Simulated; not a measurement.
# CH₄N₂O: a reaction over two bond lengths

A grid of calculations on CH₄N₂O, to see where the energy is lowest and how it rises around there.

Program: an electronic-structure code. Level of theory: RKS PBE-D4/def2-SVP. These are calculated values, not measurements.

**1. Reference run: CH4N2O, relaxed**

Contents of input.yaml:

```yaml
crystal:
  periodic: [false, false, false]
  atoms:
    - { symbol: H, position_ang: [-1.589395, -0.658245, -0.370679] }
    - { symbol: "N", position_ang: [-0.684756, -0.937284, 0.589627] }
    - { symbol: C, position_ang: [-0.19461, 0.012974, -0.19095] }
    - { symbol: "N", position_ang: [1.004426, 0.651483, -0.165887] }
    - { symbol: O, position_ang: [-1.09387, 0.265453, -1.102895] }
    - { symbol: H, position_ang: [-0.187128, -1.360115, 1.378884] }
    - { symbol: H, position_ang: [1.128741, 1.453867, -0.779789] }
    - { symbol: H, position_ang: [1.616691, 0.571866, 0.641588] }
basis:
  gaussian: { orbitals: def2-SVP }
hamiltonian:
  xc: pbe
  dispersion: d4
output:
  forces: true
relax:
  f_tol: 0.02
  max_steps: 120
  constraints: [{ distance: [0, 4] }, { distance: [0, 1] }]
  escape_saddle: false
```

Run with:

```
dft run input.yaml --threads 1 --pin off --max-ram 2560MiB --backend cpu --events-out ev --progress --plain --runs-dir out
```

What it wrote, shortened:

```text
Warning: RAYON_NUM_THREADS=1 ignored (pool sized by the plan → 1); use --threads N
[...]
Functional definition: PBE
[...]
877 factors; their error is unknown
[...]
mean field -6116.79439176 eV, -224.7880477852 hartree, gradient 5.7e-5 eV, S^2 0.000000; 0 other end points of the search recorded, 0 dependent functions left out
[...]
reference -6116.79441786 eV, -224.7880487441 hartree; 16, 16 occupied and 60, 60 virtual orbitals, 877 factors
relax step   1: F+E_penalty+E_count = -6116.90385228 eV  Δ(F+E_penalty+E_count) = +0.000e0 eV  max|allowed force component| = 8.201e-3 eV/Å  Δτ_max = 0.0000 Å  (27 SCF iters, accepted)
  distance H 0 - O 4 held at 1.278633 Å   reaction = +5.9536e-2 eV/Å
  distance H 0 - N 1 held at 1.348489 Å   reaction = -3.4095e-1 eV/Å
Total energy: -6116.90387837 eV, -224.7920713439 hartree
Atom 0 at    -1.589395    -0.658245    -0.370679 Å, force    -0.205565     0.112650    -0.276437 eV/Å
Atom 1 at    -0.684756    -0.937284     0.589627 Å, force     0.227367    -0.066886     0.245967 eV/Å
Atom 2 at    -0.194610     0.012974    -0.190950 Å, force    -0.004763    -0.003735    -0.001036 eV/Å
Atom 3 at     1.004426     0.651483    -0.165887 Å, force     0.008201    -0.002738    -0.001927 eV/Å
Atom 4 at    -1.093870     0.265453    -1.102895 Å, force    -0.023067    -0.043145     0.035477 eV/Å
Atom 5 at    -0.187128    -1.360115     1.378884 Å, force    -0.000862    -0.002352    -0.003694 eV/Å
Atom 6 at     1.128741     1.453867    -0.779789 Å, force     0.000107     0.001061     0.001416 eV/Å
Atom 7 at     1.616691     0.571866     0.641588 Å, force    -0.001417     0.005145     0.000235 eV/Å
Dipole moment:     0.650786     0.176136     0.390787 e Å
```

Run time: 1.8 s. Hardware: 1 thread of Arm Neoverse V1, shared host; peak memory 0.1 GiB.

**2. Plan of the scan**

First coordinate, distance H1–O5 (bond that forms): 13 values from 0.873 to 2.373 Å. Second coordinate, distance H1–N2 (bond that breaks): 13 values from 0.918 to 2.718 Å.

Relaxed at each point: all other coordinates. Energies count from a guessed transition structure relaxed with its forming and breaking bonds held. Points are written as (first, second).

Below, 3 of the grid's runs; all are launched alike.

**3. Point (2.067 Å, 2.351 Å)**

Contents of input.yaml:

```yaml
crystal:
  periodic: [false, false, false]
  atoms:
    - { symbol: H, position_ang: [-2.39709, -0.829191, -0.738105] }
    - { symbol: "N", position_ang: [-0.575437, -0.900289, 0.746392] }
    - { symbol: C, position_ang: [-0.181479, -0.021639, -0.14064] }
    - { symbol: "N", position_ang: [1.114768, 0.526616, -0.146813] }
    - { symbol: O, position_ang: [-0.861385, 0.502038, -1.114837] }
    - { symbol: H, position_ang: [0.16123, -1.28584, 1.349073] }
    - { symbol: H, position_ang: [1.205407, 1.359988, -0.732027] }
    - { symbol: H, position_ang: [1.53408, 0.648316, 0.77686] }
basis:
  gaussian: { orbitals: def2-SVP }
hamiltonian:
  xc: pbe
  dispersion: d4
output:
  forces: true
relax:
  f_tol: 0.02
  max_steps: 50
  escape_saddle: false
  constraints: [{ distance: [0, 4] }, { distance: [0, 1] }]
scf:
  lower_state_search: "off"
```

Run with:

```
dft run input.yaml --threads 1 --pin off --max-ram 2560MiB --backend cpu --events-out ev --progress --plain --runs-dir out
```

What it wrote, shortened:

```text
Warning: RAYON_NUM_THREADS=1 ignored (pool sized by the plan → 1); use --threads N
[...]
Functional definition: PBE
[...]
877 factors; their error is unknown
[...]
mean field -6113.74915533 eV, -224.6761374105 hartree, gradient 1.8e-6 eV, S^2 0.000000; 0 other end points of the search recorded, 0 dependent functions left out
[...]
reference -6113.74918440 eV, -224.6761384788 hartree; 16, 16 occupied and 60, 60 virtual orbitals, 877 factors
relax step   1: F+E_penalty+E_count = -6113.86517360 eV  Δ(F+E_penalty+E_count) = +0.000e0 eV  max|allowed force component| = 7.257e-1 eV/Å  Δτ_max = 0.0000 Å  (22 SCF iters, accepted)
[...]
relax step   7: F+E_penalty+E_count = -6113.90701303 eV  Δ(F+E_penalty+E_count) = -2.966e-5 eV  max|allowed force component| = 2.204e-2 eV/Å  Δτ_max = 0.0023 Å  (27 SCF iters, accepted)
[...]
  distance H 0 - N 1 held at 2.351001 Å   reaction = +1.2932e0 eV/Å
Total energy: -6113.90705632 eV, -224.6819401647 hartree
Atom 0 at    -2.399104    -0.876237    -0.716900 Å, force     2.217331     1.131501     0.492103 eV/Å
Atom 1 at    -0.581254    -0.827287     0.773144 Å, force    -0.999011    -0.029329    -0.822339 eV/Å
Atom 2 at    -0.184627     0.014384    -0.165516 Å, force     0.001628     0.006628     0.006624 eV/Å
Atom 3 at     1.129610     0.525475    -0.137363 Å, force     0.000910     0.000233     0.000865 eV/Å
Atom 4 at    -0.896369     0.484203    -1.121226 Å, force    -1.219175    -1.106655     0.324134 eV/Å
Atom 5 at     0.153540    -1.321580     1.294001 Å, force     0.000244    -0.001274     0.000370 eV/Å
Atom 6 at     1.249585     1.355971    -0.722217 Å, force    -0.000826    -0.000002    -0.002365 eV/Å
Atom 7 at     1.528712     0.645070     0.795980 Å, force    -0.001100    -0.001103     0.000609 eV/Å
Dipole moment:     0.453828     0.094077     0.256840 e Å
Checks for a lower state left out: stability, starts, cluster_reference, orbital_swaps, neighbouring_geometries, increment
```

Run time: 12 s. Hardware: 1 thread of Arm Neoverse V1, shared host; peak memory 0.11 GiB.

Step by step:

| step | energy from step 1 (eV) | largest force component (eV/Å) |
| --- | --- | --- |
| 1 | 0.0000 | 0.7257 |
| 2 | -0.0283 | 0.6614 |
| 3 | -0.0391 | 0.2804 |
| 4 | -0.0413 | 0.0486 |
| 5 | -0.0408 | 0.1530 |
| 6 | -0.0418 | 0.0406 |
| 7 | -0.0418 | 0.0220 |
| 8 | -0.0419 | 0.0066 |

Close pairs (by a distance rule), those that changed most:

```csv
bond,before (Å),after (Å),change (Å)
C3–O5,1.298,1.281,-0.017
N2–C3,1.309,1.322,+0.012
C3–N4,1.407,1.410,+0.003
N2–H6,1.027,1.027,+0.000
N4–H7,1.022,1.023,+0.000
N4–H8,1.022,1.022,+0.000
```

Energy on the map's scale: 3.00 eV.

**4. Point (2.373 Å, 0.999 Å)**

Contents of input.yaml:

```yaml
crystal:
  periodic: [false, false, false]
  atoms:
    - { symbol: H, position_ang: [-1.618308, -1.107861, 0.264054] }
    - { symbol: "N", position_ang: [-0.769267, -0.707202, 0.605527] }
    - { symbol: C, position_ang: [-0.270755, 0.148517, -0.369913] }
    - { symbol: "N", position_ang: [1.02936, 0.581807, -0.177667] }
    - { symbol: O, position_ang: [-0.933392, 0.504011, -1.337161] }
    - { symbol: H, position_ang: [-0.157583, -1.40321, 1.038991] }
    - { symbol: H, position_ang: [1.309043, 1.347615, -0.79136] }
    - { symbol: H, position_ang: [1.411, 0.636318, 0.767432] }
basis:
  gaussian: { orbitals: def2-SVP }
hamiltonian:
  xc: pbe
  dispersion: d4
output:
  forces: true
relax:
  f_tol: 0.02
  max_steps: 50
  escape_saddle: false
  constraints: [{ distance: [0, 4] }, { distance: [0, 1] }]
scf:
  lower_state_search: "off"
```

Run with:

```
dft run input.yaml --threads 1 --pin off --max-ram 2560MiB --backend cpu --events-out ev --progress --plain --runs-dir out
```

What it wrote:

```text
Warning: RAYON_NUM_THREADS=1 ignored (pool sized by the plan → 1); use --threads N
The last accepted step is kept in <dir> (removed where the run ends without a failure and the disk answers)
Engine: dft, aarch64-unknown-linux-gnu
Functional definition: PBE
  parameter kappa = 0.804
  parameter beta = 0.06672455060314922
  exchange = pbe_x(kappa = kappa, mu = beta*pi^2/3)
  correlation = pbe_c(beta = beta)
these checks for a lower state are left out or cut short: stability, starts, cluster_reference, orbital_swaps, neighbouring_geometries, increment
877 factors; their error is unknown
mean field evaluation 1: about -6108.2498 eV, gradient 7.3e1 eV
mean field evaluation 2: about -6089.5886 eV, gradient 1.2e2 eV
mean field evaluation 4: about -6118.4580 eV, gradient 6.5e0 eV
mean field evaluation 8: about -6118.4870 eV, gradient 3.2e-1 eV
mean field evaluation 16: about -6118.4872 eV, gradient 1.4e-4 eV
mean field -6118.48721689 eV, -224.8502579612 hartree, gradient 3.0e-6 eV, S^2 0.000000; 0 other end points of the search recorded, 0 dependent functions left out
the calculation of the forces begins
reference -6118.48724406 eV, -224.8502589598 hartree; 16, 16 occupied and 60, 60 virtual orbitals, 877 factors
relax step   1: F+E_penalty+E_count = -6118.59667928 eV  Δ(F+E_penalty+E_count) = +0.000e0 eV  max|allowed force component| = 2.866e-1 eV/Å  Δτ_max = 0.0000 Å  (16 SCF iters, accepted)
  distance H 0 - O 4 held at 2.373000 Å   reaction = -1.3721e-1 eV/Å
  distance H 0 - N 1 held at 0.999001 Å   reaction = -9.1283e-1 eV/Å
these checks for a lower state are left out or cut short: stability, starts, cluster_reference, orbital_swaps, neighbouring_geometries, increment
877 factors; their error is unknown
mean field -6118.49661504 eV, -224.8506033366 hartree, gradient 2.9e-6 eV, S^2 0.000000; 0 other end points of the search recorded, 0 dependent functions left out
the calculation of the forces begins
reference -6118.49664212 eV, -224.8506043319 hartree; 16, 16 occupied and 60, 60 virtual orbitals, 877 factors
relax step   2: F+E_penalty+E_count = -6118.60609153 eV  Δ(F+E_penalty+E_count) = -9.412e-3 eV  max|allowed force component| = 1.417e-1 eV/Å  Δτ_max = 0.0240 Å  (20 SCF iters, accepted)
  distance H 0 - O 4 held at 2.373000 Å   reaction = -1.7060e-1 eV/Å
  distance H 0 - N 1 held at 0.999001 Å   reaction = -9.6332e-1 eV/Å
these checks for a lower state are left out or cut short: stability, starts, cluster_reference, orbital_swaps, neighbouring_geometries, increment
877 factors; their error is unknown
mean field evaluation 32: about -6118.5005 eV, gradient 2.5e-6 eV
mean field -6118.50054058 eV, -224.8507475976 hartree, gradient 2.5e-6 eV, S^2 0.000000; 0 other end points of the search recorded, 0 dependent functions left out
the calculation of the forces begins
reference -6118.50056754 eV, -224.8507485885 hartree; 16, 16 occupied and 60, 60 virtual orbitals, 877 factors
relax step   3: F+E_penalty+E_count = -6118.61006700 eV  Δ(F+E_penalty+E_count) = -3.975e-3 eV  max|allowed force component| = 3.633e-2 eV/Å  Δτ_max = 0.0314 Å  (20 SCF iters, accepted)
  distance H 0 - O 4 held at 2.373000 Å   reaction = -2.5032e-1 eV/Å
  distance H 0 - N 1 held at 0.999001 Å   reaction = -1.0225e0 eV/Å
these checks for a lower state are left out or cut short: stability, starts, cluster_reference, orbital_swaps, neighbouring_geometries, increment
877 factors; their error is unknown
mean field -6118.50076083 eV, -224.8507556917 hartree, gradient 2.9e-6 eV, S^2 0.000000; 0 other end points of the search recorded, 0 dependent functions left out
the calculation of the forces begins
reference -6118.50078779 eV, -224.8507566824 hartree; 16, 16 occupied and 60, 60 virtual orbitals, 877 factors
relax step   4: F+E_penalty+E_count = -6118.61028729 eV  Δ(F+E_penalty+E_count) = -2.203e-4 eV  max|allowed force component| = 3.002e-2 eV/Å  Δτ_max = 0.0093 Å  (20 SCF iters, accepted)
  distance H 0 - O 4 held at 2.373000 Å   reaction = -2.5473e-1 eV/Å
  distance H 0 - N 1 held at 0.999001 Å   reaction = -9.8461e-1 eV/Å
these checks for a lower state are left out or cut short: stability, starts, cluster_reference, orbital_swaps, neighbouring_geometries, increment
877 factors; their error is unknown
mean field -6118.50086793 eV, -224.8507596274 hartree, gradient 2.6e-6 eV, S^2 0.000000; 0 other end points of the search recorded, 0 dependent functions left out
the calculation of the forces begins
reference -6118.50089489 eV, -224.8507606183 hartree; 16, 16 occupied and 60, 60 virtual orbitals, 877 factors
relax step   5: F+E_penalty+E_count = -6118.61039229 eV  Δ(F+E_penalty+E_count) = -1.050e-4 eV  max|allowed force component| = 5.494e-3 eV/Å  Δτ_max = 0.0041 Å  (22 SCF iters, accepted)
  distance H 0 - O 4 held at 2.373000 Å   reaction = -2.5299e-1 eV/Å
  distance H 0 - N 1 held at 0.999001 Å   reaction = -9.9879e-1 eV/Å
Total energy: -6118.61041925 eV, -224.8547855645 hartree
Atom 0 at    -1.623850    -1.114676     0.264158 Å, force    -0.924428    -0.576508    -0.149994 eV/Å
Atom 1 at    -0.768002    -0.712080     0.585782 Å, force     0.856622     0.406963     0.319162 eV/Å
Atom 2 at    -0.271669     0.152701    -0.383463 Å, force    -0.001793    -0.005494    -0.000829 eV/Å
Atom 3 at     1.038947     0.566630    -0.180332 Å, force     0.001202     0.002827    -0.001102 eV/Å
Atom 4 at    -0.957282     0.506510    -1.335396 Å, force     0.070897     0.173770    -0.168419 eV/Å
Atom 5 at    -0.127646    -1.358931     1.050060 Å, force    -0.002036     0.000346    -0.000592 eV/Å
Atom 6 at     1.314988     1.347441    -0.776880 Å, force    -0.000237    -0.001041     0.000531 eV/Å
Atom 7 at     1.394612     0.612401     0.775973 Å, force    -0.000227    -0.000863     0.001244 eV/Å
Dipole moment:     0.437195    -0.218833     0.569966 e Å
Checks for a lower state left out: stability, starts, cluster_reference, orbital_swaps, neighbouring_geometries, increment
```

Run time: 7.1 s. Hardware: 1 thread of Arm Neoverse V1, shared host; peak memory 0.11 GiB.

Energy on the map's scale: −1.71 eV.

**5. Grid point (2.373 Å, 2.532 Å)**

Contents of input.yaml:

```yaml
crystal:
  periodic: [false, false, false]
  atoms:
    - { symbol: H, position_ang: [-2.464182, -1.260226, -0.43381] }
    - { symbol: "N", position_ang: [-0.479438, -0.550845, 0.969257] }
    - { symbol: C, position_ang: [-0.205466, 0.10599, -0.209333] }
    - { symbol: "N", position_ang: [1.117158, 0.580736, -0.195171] }
    - { symbol: O, position_ang: [-0.949092, 0.418454, -1.153298] }
    - { symbol: H, position_ang: [0.146122, -1.356052, 1.140773] }
    - { symbol: H, position_ang: [1.270298, 1.364515, -0.834278] }
    - { symbol: H, position_ang: [1.564693, 0.697426, 0.715761] }
basis:
  gaussian: { orbitals: def2-SVP }
hamiltonian:
  xc: pbe
  dispersion: d4
output:
  forces: true
relax:
  f_tol: 0.02
  max_steps: 50
  escape_saddle: false
  constraints: [{ distance: [0, 4] }, { distance: [0, 1] }]
scf:
  lower_state_search: "off"
```

Run with:

```
dft run input.yaml --threads 1 --pin off --max-ram 2560MiB --backend cpu --events-out ev --progress --plain --runs-dir out
```

What it wrote, shortened:

```text
Warning: RAYON_NUM_THREADS=1 ignored (pool sized by the plan → 1); use --threads N
[...]
Functional definition: PBE
[...]
877 factors; their error is unknown
[...]
mean field -6113.13913426 eV, -224.6537195496 hartree, gradient 9.8e-7 eV, S^2 0.000000; 0 other end points of the search recorded, 0 dependent functions left out
[...]
reference -6113.13916491 eV, -224.6537206759 hartree; 16, 16 occupied and 60, 60 virtual orbitals, 877 factors
relax step   1: F+E_penalty+E_count = -6113.25449880 eV  Δ(F+E_penalty+E_count) = +0.000e0 eV  max|allowed force component| = 3.358e-1 eV/Å  Δτ_max = 0.0000 Å  (25 SCF iters, accepted)
[...]
relax step   4: F+E_penalty+E_count = -6113.29007946 eV  Δ(F+E_penalty+E_count) = -9.506e-3 eV  max|allowed force component| = 3.259e-1 eV/Å  Δτ_max = 0.0699 Å  (24 SCF iters, accepted)
[...]
  distance H 0 - N 1 held at 2.532001 Å   reaction = +1.3509e0 eV/Å
Total energy: -6113.29816719 eV, -224.6595639020 hartree
Atom 0 at    -2.542056    -1.201014    -0.511051 Å, force     1.618996     0.833995     0.550162 eV/Å
Atom 1 at    -0.512293    -0.673107     0.907539 Å, force    -1.083345    -0.266706    -0.769053 eV/Å
Atom 2 at    -0.195435     0.059707    -0.180554 Å, force     0.004266    -0.012324     0.001224 eV/Å
Atom 3 at     1.130198     0.558443    -0.211574 Å, force    -0.009707    -0.001066     0.002540 eV/Å
Atom 4 at    -0.938975     0.440597    -1.116335 Å, force    -0.536561    -0.552050     0.212911 eV/Å
Atom 5 at     0.260396    -1.261631     1.252984 Å, force     0.005342    -0.003498     0.004039 eV/Å
Atom 6 at     1.227927     1.361363    -0.839294 Å, force    -0.000190     0.002216    -0.003059 eV/Å
Atom 7 at     1.570330     0.715641     0.698185 Å, force     0.001199    -0.000566     0.001236 eV/Å
Dipole moment:     0.568468     0.055522     0.224874 e Å
Checks for a lower state left out: stability, starts, cluster_reference, orbital_swaps, neighbouring_geometries, increment
```

Wall time 18 s (1 thread of Arm Neoverse V1, shared host); peak memory 0.11 GiB.

Step by step: (the energy doesn't fall at every step)

```
step  energy from step 1 (eV)  largest force component (eV/Å)
   1                   0.0000                          0.3358
   2                  -0.0179                          0.4793
   3                  -0.0261                          0.3822
   4                  -0.0356                          0.3259
   5                  -0.0255                          0.8182
   6                  -0.0422                          0.0636
   7                  -0.0412                          0.2303
   8                  -0.0435                          0.0400
   9                  -0.0433                          0.1001
  10                  -0.0436                          0.0202
  11                  -0.0436                          0.0181
  12                  -0.0436                          0.0149
```

Close pairs (by a distance rule), those that changed most:

```
 bond  before (Å)  after (Å)  change (Å)
N2–C3       1.377      1.350      -0.027
C3–O5       1.242      1.254      +0.013
C3–N4       1.405      1.417      +0.011
N2–H6       1.034      1.031      -0.003
N4–H8       1.022      1.023      +0.001
N4–H7       1.023      1.024      +0.001
```

Energy on the map's scale: 3.61 eV.

**6. Energy over the grid**

169 points were computed. Energies in eV, from a guessed transition structure relaxed with its forming and breaking bonds held:

```tsv
distance H1–N2 (bond that breaks) (Å) ↓, distance H1–O5 (bond that forms) (Å) →	0.873	0.940	1.033	1.138	1.253	1.375	1.504	1.638	1.777	1.920	2.067	2.218	2.373
2.718	−0.33	−0.65	−0.65	−0.32	0.21	0.83	1.47	2.05	2.56	2.99	3.34	3.61	3.81
2.532	−0.54	−0.85	−0.83	−0.48	0.07	0.71	1.35	1.94	2.45	2.86	3.19	3.44	3.61
2.351	−0.65	−0.95	−0.92	−0.57	−0.02	0.62	1.25	1.83	2.31	2.70	3.00	3.20	3.31
2.174	−0.65	−0.96	−0.94	−0.60	−0.06	0.55	1.15	1.69	2.13	2.48	2.72	2.84	2.91
2.002	−0.55	−0.88	−0.89	−0.58	−0.08	0.48	1.03	1.51	1.89	2.16	2.31	2.38	2.41
1.836	−0.35	−0.71	−0.77	−0.51	−0.09	0.40	0.87	1.26	1.56	1.71	1.79	1.82	1.83
1.675	−0.02	−0.43	−0.57	−0.41	−0.08	0.30	0.65	0.93	1.09	1.15	1.16	1.16	1.15
1.521	0.47	−0.02	−0.27	−0.25	−0.06	0.16	0.38	0.49	0.52	0.50	0.47	0.43	0.40
1.374	1.19	0.57	0.15	−0.01	−0.02	0.03	0.05	0.00	−0.08	−0.17	−0.26	−0.32	−0.37
1.236	2.19	1.41	0.76	0.36	0.12	−0.06	−0.25	−0.45	−0.63	−0.79	−0.92	−1.02	−1.07
1.110	3.58	2.57	1.63	0.94	0.42	−0.01	−0.40	−0.73	−1.01	−1.23	−1.39	−1.51	−1.57
0.999	5.41	4.13	2.85	1.84	1.03	0.34	−0.22	−0.67	−1.03	−1.30	−1.50	−1.64	−1.71
0.918	7.32	5.78	4.20	2.91	1.84	0.97	0.28	−0.26	−0.67	−0.98	−1.21	−1.36	−1.43
```

On the same grid, dipole moment (D):

| distance H1–N2 (bond that breaks) (Å) ↓, distance H1–O5 (bond that forms) (Å) → | 0.873 | 0.940 | 1.033 | 1.138 | 1.253 | 1.375 | 1.504 | 1.638 | 1.777 | 1.920 | 2.067 | 2.218 | 2.373 |
| --- | --- | --- | --- | --- | --- | --- | --- | --- | --- | --- | --- | --- | --- |
| 2.718 | 2.27 | 2.18 | 2.07 | 1.96 | 1.87 | 1.81 | 1.80 | 1.85 | 1.96 | 2.11 | 2.29 | 2.52 | 2.80 |
| 2.532 | 2.29 | 2.22 | 2.11 | 2.01 | 1.91 | 1.85 | 1.83 | 1.88 | 2.01 | 2.17 | 2.39 | 2.63 | 2.95 |
| 2.351 | 2.39 | 2.32 | 2.21 | 2.12 | 2.03 | 1.98 | 1.99 | 2.05 | 2.16 | 2.33 | 2.55 | 2.84 | 3.03 |
| 2.174 | 2.57 | 2.49 | 2.41 | 2.31 | 2.24 | 2.20 | 2.21 | 2.28 | 2.38 | 2.52 | 2.75 | 2.92 | 2.99 |
| 2.002 | 2.82 | 2.75 | 2.65 | 2.57 | 2.50 | 2.47 | 2.49 | 2.54 | 2.61 | 2.75 | 2.87 | 2.90 | 2.95 |
| 1.836 | 3.12 | 3.04 | 2.95 | 2.87 | 2.80 | 2.77 | 2.78 | 2.80 | 2.81 | 2.88 | 2.90 | 2.90 | 2.94 |
| 1.675 | 3.44 | 3.36 | 3.26 | 3.18 | 3.11 | 3.08 | 3.07 | 2.98 | 2.98 | 2.94 | 2.90 | 2.92 | 2.96 |
| 1.521 | 3.77 | 3.69 | 3.58 | 3.49 | 3.43 | 3.37 | 3.25 | 3.14 | 3.08 | 3.00 | 2.96 | 2.98 | 3.04 |
| 1.374 | 4.10 | 4.00 | 3.89 | 3.79 | 3.71 | 3.60 | 3.36 | 3.25 | 3.16 | 3.10 | 3.07 | 3.08 | 3.15 |
| 1.236 | 4.39 | 4.29 | 4.16 | 4.04 | 3.94 | 3.71 | 3.51 | 3.37 | 3.27 | 3.21 | 3.17 | 3.21 | 3.29 |
| 1.110 | 4.64 | 4.55 | 4.39 | 4.26 | 4.11 | 3.81 | 3.63 | 3.50 | 3.39 | 3.34 | 3.33 | 3.37 | 3.45 |
| 0.999 | 4.83 | 4.71 | 4.55 | 4.41 | 4.14 | 3.93 | 3.72 | 3.62 | 3.52 | 3.47 | 3.48 | 3.53 | 3.61 |
| 0.918 | 4.94 | 4.81 | 4.64 | 4.50 | 4.17 | 3.98 | 3.82 | 3.70 | 3.62 | 3.58 | 3.59 | 3.65 | 3.74 |


**7. What came out**

| quantity | value |
| --- | --- |
| lowest point | (2.373 Å, 0.999 Å), −1.71 eV |
| highest computed point | (0.873 Å, 0.918 Å), 9.03 eV above the lowest |
| dipole moment (D) | 1.80 at (1.504 Å, 2.718 Å) to 4.94 at (0.873 Å, 0.918 Å); 3.61 at the lowest point |
| time for the whole task | 28 min on 1 thread, shared host |

In words: The lowest computed point is at (2.373 Å, 0.999 Å), −1.71 eV from a guessed transition structure relaxed with its forming and breaking bonds held. It lies at the edge of the scanned range, so the true minimum may lie outside. The highest computed point, (0.873 Å, 0.918 Å), lies 9.03 eV above the lowest. Two valleys reach the map's edge, at (1.033 Å, 2.718 Å) and at (2.373 Å, 0.999 Å). The reference is spin-restricted, so regions with a bond pulled apart lie too high.
